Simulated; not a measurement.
Molecular dynamics of CH5BF

Input:

```yaml
crystal:
  periodic: [false, false, false]
  atoms:
    - { symbol: B, position_ang: [-0.052563, 0.401113, -0.032666] }
    - { symbol: F, position_ang: [-0.0046, 0.251389, 1.528503] }
    - { symbol: C, position_ang: [1.330718, 0.065977, -0.660628] }
    - { symbol: H, position_ang: [1.600814, -0.982102, -0.386976] }
    - { symbol: H, position_ang: [1.296131, 0.105563, -1.762085] }
    - { symbol: H, position_ang: [2.163965, 0.702069, -0.316343] }
    - { symbol: H, position_ang: [-1.149051, 0.10729, -0.427153] }
    - { symbol: H, position_ang: [0.289186, -0.651397, 2.066549] }
magnetization:
  spin_polarized: true
  initial_magnetization: 1
basis:
  gaussian: { orbitals: cc-pVDZ }
hamiltonian:
  xc: b3lyp
  dispersion: d4
md:
  timestep: 0.5
  n_steps: 200
  ensemble: nve
  temperature: 300.0
  initial_velocities: maxwell_boltzmann
  seed: 2663
```

Command:

```bash
$ dft run input.yaml --threads 2 --pin off --max-ram 3072MiB --backend cpu --events-out ev --progress --plain --runs-dir out
```

It starts at the highest image of a converged band. Of that band: Neighbouring images differ by up to 1.7 eV, so the band resolves the path poorly. A vibrational analysis at the climbing image gives one clearly imaginary mode, 1658i cm⁻¹: a first-order saddle point.

Output, in part (step lines, the closing report, with atoms numbered from 0):

```
md step     0: t =     0.00 fs  T =   300.0 K  F+E_penalty+E_count = -4509.14498520 eV  E_kin = 0.232668 eV  conserved = -4508.91231720 eV  (28 SCF iters)
[... lines left out ...]
Total energy: -4509.29396506 eV, -165.7134967068 hartree
Atom 0 at    -0.047539     0.633853    -1.400643 Å, force     0.216505     0.501407     0.766155 eV/Å
Atom 1 at     0.093872     0.079350     2.424381 Å, force     0.933347    -1.121713    -0.784916 eV/Å
Atom 2 at     1.238608     0.023378    -0.795729 Å, force    -0.232357     0.222348    -0.322374 eV/Å
Atom 3 at     0.854628    -0.850615    -0.208358 Å, force     0.395206     0.025833    -0.342533 eV/Å
Atom 4 at     1.886263    -0.271162    -1.661999 Å, force    -0.057500    -0.320606     0.627843 eV/Å
Atom 5 at     1.799924     0.662827    -0.086866 Å, force    -0.137848    -0.121188    -0.170100 eV/Å
Atom 6 at    -0.733660     0.292665    -2.303092 Å, force    -0.216516    -0.296077    -0.437675 eV/Å
Atom 7 at    -0.418405     0.701886     2.829431 Å, force    -0.900837     1.109995     0.663599 eV/Å
Dipole moment:    -0.044096     0.071268     0.231432 e Å
```

The steps, from the saved trajectory:

| time (fs) | T (K) | potential energy less start (eV) | conserved less start (meV/atom) |
| --- | --- | --- | --- |
| 0 | 300 | 0.000 | 0.00 |
| 3 | 220 | 0.063 | 0.12 |
| 6 | 241 | 0.046 | 0.01 |
| 9 | 309 | -0.006 | 0.04 |
| 12 | 455 | -0.120 | 0.04 |
| 15 | 558 | -0.201 | -0.03 |
| 18 | 612 | -0.242 | -0.02 |
| 21 | 632 | -0.257 | 0.11 |
| 24 | 776 | -0.369 | -0.04 |
| 27 | 784 | -0.376 | -0.10 |
| 30 | 601 | -0.232 | 0.15 |
| 33 | 659 | -0.278 | 0.01 |
| 36 | 678 | -0.294 | -0.02 |
| 39 | 684 | -0.298 | 0.02 |
| 42 | 594 | -0.227 | 0.17 |
| 45 | 682 | -0.297 | -0.06 |
| 48 | 657 | -0.276 | 0.06 |
| 51 | 670 | -0.286 | 0.09 |
| 54 | 583 | -0.219 | 0.09 |
| 57 | 608 | -0.239 | -0.08 |
| 60 | 584 | -0.220 | 0.04 |
| 63 | 574 | -0.212 | 0.11 |
| 66 | 625 | -0.252 | -0.07 |
| 69 | 568 | -0.208 | -0.02 |
| 72 | 520 | -0.170 | 0.08 |
| 75 | 541 | -0.187 | 0.06 |
| 78 | 616 | -0.246 | -0.12 |
| 81 | 478 | -0.137 | 0.12 |
| 84 | 479 | -0.138 | 0.10 |
| 87 | 459 | -0.123 | 0.05 |
| 90 | 554 | -0.198 | -0.07 |
| 93 | 477 | -0.136 | 0.14 |
| 96 | 459 | -0.123 | 0.07 |
| 99 | 486 | -0.145 | -0.05 |

All steps were run. The conserved energy stayed within 0.2 meV per atom of its start (net change 0.0044 meV per atom), so the integration is sound. The kinetic energy rose, since the run started high on the potential surface and went downhill. It ends in pieces (CH4B + FH), so much of that is their flight and rotation, not heat. A run of 0.1 ps of so small a system gives no equilibrium averages.

Between its relaxed ends the band would form F2–H8 and break B1–F2. These pairs go: F2–H8 1.09 → 0.90 Å, B1–F2 1.57 → 3.87 Å. In the last frame they stand as after the step (other bonds may differ from the relaxed reactants and products). It ends as CH4B + FH. Pairs count as bonded within 1.25 times the sum of covalent radii (0.12 Å more for H–H).

Last frame:

```xyz
8
Properties=species:S:1:pos:R:3
B -0.048 0.634 -1.401
F 0.094 0.079 2.424
C 1.239 0.023 -0.796
H 0.855 -0.851 -0.208
H 1.886 -0.271 -1.662
H 1.800 0.663 -0.087
H -0.734 0.293 -2.303
H -0.418 0.702 2.829
```

Run time: 7.3 min on 2 threads of Intel(R) Xeon(R) Platinum 8259CL CPU @ 2.50GHz (Skylake/Cascade Lake) (shared host), peak memory 0.16 GiB.
